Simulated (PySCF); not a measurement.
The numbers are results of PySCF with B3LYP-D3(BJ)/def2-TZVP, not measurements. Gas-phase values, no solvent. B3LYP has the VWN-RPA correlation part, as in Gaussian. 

Reference species (SMILES): `FC(F)F` (neutral, multiplicity 1).

```json
{
  "dipole_moment": "1.60 D"
}
```

Changed species: `C(F)([SiH3])(F)F` (whole molecule; the reference has whole molecule).

Question: Predict the effect on the dipole moment.

Answer: the dipole moment increases by 0.67 D, to 2.27 D.
